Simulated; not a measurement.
Reaction: C2H2O (SMILES O=C=C) + H+ → C2H3O+ (SMILES C=C=[OH+])
The proton is added at oxygen here. Ketene's preferred site is the terminal carbon, which gives the more stable acetyl cation, so its usual proton affinity is larger than the value for this reaction.
Each species at its own B3LYP-D3(BJ)/def2-TZVP minimum, one conformer.

Total energies in hartree. UHF or UKS for unpaired electrons; spin-orbit terms are left out. Cores are frozen in correlated methods. No relativity.

```csv
species,HF/cc-pVTZ,CCSD(T)/cc-pVTZ,HF/cc-pVQZ,CCSD(T)/cc-pVQZ,CCSD(T)/cc-pVDZ,CCSDT(Q)/cc-pVDZ
1: C2H2O (SMILES C=C=O),-151.78469,-152.35813,-151.79577,-152.40356,-152.20848,-152.21075
2: C2H3O+ (SMILES C=C=[OH+]),-152.05050,-152.61702,-152.06127,-152.66074,-152.46892,-152.47103
```

**Question.** Work out the proton affinity at oxygen (electronic), positive where energy is released in kcal/mol: take Hartree-Fock from cc-pVQZ, extrapolate the CCSD(T) correlation energy as X^-3 (X = 3, 4), and add CCSDT(Q) - CCSD(T) in cc-pVDZ. 1 hartree = 627.51 kcal/mol.

**Answer.** 
Species 1: correlation (64·(-0.60779) - 27·(-0.57344))/37 = -0.63286; step -0.00227; E1 = -151.79577 + (-0.63286) + (-0.00227) = -152.43090
H+ has no electrons: E = 0
Species 2: correlation (64·(-0.59947) - 27·(-0.56652))/37 = -0.62351; step -0.00211; E2 = -152.06127 + (-0.62351) + (-0.00211) = -152.68689
+1·E1 -1·E2 = 0.25599 hartree = 160.6 kcal/mol.
